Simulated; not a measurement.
**Molecular dynamics of FH5Si2**

Input:

```yaml
crystal:
  periodic: [false, false, false]
  atoms:
    - { symbol: Si, position_ang: [0.027725, 0.02356, 0.034661] }
    - { symbol: F, position_ang: [0.621716, -0.15471, 1.539047] }
    - { symbol: H, position_ang: [1.108388, 0.508115, -0.873778] }
    - { symbol: H, position_ang: [-0.973338, 1.168452, 0.035603] }
    - { symbol: Si, position_ang: [-1.101946, -1.88244, -0.779667] }
    - { symbol: H, position_ang: [-2.358389, -2.182314, 0.04807] }
    - { symbol: H, position_ang: [-1.531792, -1.519466, -2.156924] }
    - { symbol: H, position_ang: [-0.178431, -3.06686, -0.933924] }
basis:
  gaussian: { orbitals: def2-SVP }
hamiltonian:
  xc: blyp
  dispersion: d4
md:
  timestep: 0.5
  n_steps: 150
  ensemble: nve
  temperature: 300.0
  initial_velocities: maxwell_boltzmann
  seed: 177504
```

Launched with:

```bash
$ dft run input.yaml --threads 1 --pin off --max-ram 2048MiB --backend cpu --events-out ev --progress --plain --runs-dir out
```

It goes on from the last frame of an earlier run, with new velocities.

Output, in part (step lines, the closing report, with atoms numbered from 0):

```
md step     0: t =     0.00 fs  T =   300.0 K  F+E_penalty+E_count = -18546.83862489 eV  E_kin = 0.232668 eV  conserved = -18546.60595689 eV  (23 SCF iters)
[... lines left out ...]
Total energy: -18546.72885590 eV, -681.5797140300 hartree
Atom 0 at     0.063886     0.062818    -0.013045 Å, force     0.499456    -0.196531    -0.987655 eV/Å
Atom 1 at     0.511270    -0.234122     1.529496 Å, force     0.331952     0.101142     0.414330 eV/Å
Atom 2 at     1.238727     0.441919    -0.933026 Å, force    -0.206215    -0.335383     0.500687 eV/Å
Atom 3 at    -0.785809     1.254261    -0.084577 Å, force    -0.524921     0.466895     0.199829 eV/Å
Atom 4 at    -1.071053    -1.870775    -0.725820 Å, force    -0.718807     1.184694    -1.483970 eV/Å
Atom 5 at    -1.912620    -2.376222     0.334390 Å, force    -0.467195    -0.471975     0.830712 eV/Å
Atom 6 at    -2.055294    -1.447231    -1.872662 Å, force     0.586011    -0.175108     0.624921 eV/Å
Atom 7 at    -0.205197    -2.886918    -1.316178 Å, force     0.499719    -0.573734    -0.098854 eV/Å
Dipole moment:    -0.035804    -0.007751    -0.158811 e Å
```

The steps, from the saved trajectory:

| time (fs) | T (K) | potential energy less start (eV) | conserved less start (meV/atom) |
| --- | --- | --- | --- |
| 0 | 300 | 0.000 | 0.00 |
| 2.5 | 88 | 0.166 | 0.18 |
| 5 | 146 | 0.120 | 0.11 |
| 7.5 | 274 | 0.020 | -0.01 |
| 10 | 128 | 0.134 | 0.15 |
| 12.5 | 184 | 0.091 | 0.12 |
| 15 | 334 | -0.027 | -0.02 |
| 17.5 | 155 | 0.114 | 0.14 |
| 20 | 120 | 0.141 | 0.15 |
| 22.5 | 280 | 0.015 | -0.01 |
| 25 | 156 | 0.112 | 0.11 |
| 27.5 | 118 | 0.142 | 0.17 |
| 30 | 322 | -0.017 | -0.02 |
| 32.5 | 215 | 0.066 | 0.09 |
| 35 | 119 | 0.142 | 0.18 |
| 37.5 | 278 | 0.017 | 0.01 |
| 40 | 201 | 0.077 | 0.06 |
| 42.5 | 68 | 0.182 | 0.20 |
| 45 | 264 | 0.028 | 0.01 |
| 47.5 | 242 | 0.046 | 0.04 |
| 50 | 94 | 0.161 | 0.19 |
| 52.5 | 247 | 0.041 | 0.04 |
| 55 | 263 | 0.029 | 0.01 |
| 57.5 | 73 | 0.177 | 0.20 |
| 60 | 217 | 0.065 | 0.05 |
| 62.5 | 269 | 0.024 | 0.01 |
| 65 | 102 | 0.155 | 0.19 |
| 67.5 | 218 | 0.064 | 0.07 |
| 70 | 300 | 0.000 | -0.01 |
| 72.5 | 103 | 0.155 | 0.17 |
| 75 | 159 | 0.110 | 0.10 |

All steps were run. The conserved energy stayed within 0.21 meV per atom of its start (net change 0.095 meV per atom), so the integration is sound. A run of 0.075 ps of so small a system gives no equilibrium averages.

The same pairs are bonded in the first frame and the last. Pairs count as bonded within 1.25 times the sum of covalent radii (0.12 Å more for H–H).

Last frame:

```xyz
8
Properties=species:S:1:pos:R:3
Si 0.064 0.063 -0.013
F 0.511 -0.234 1.530
H 1.239 0.442 -0.933
H -0.786 1.254 -0.085
Si -1.071 -1.871 -0.726
H -1.913 -2.376 0.334
H -2.055 -1.447 -1.873
H -0.205 -2.887 -1.316
```

Run time: 4.8 min on 1 thread of Arm Neoverse V1 (shared host), peak memory 0.12 GiB.
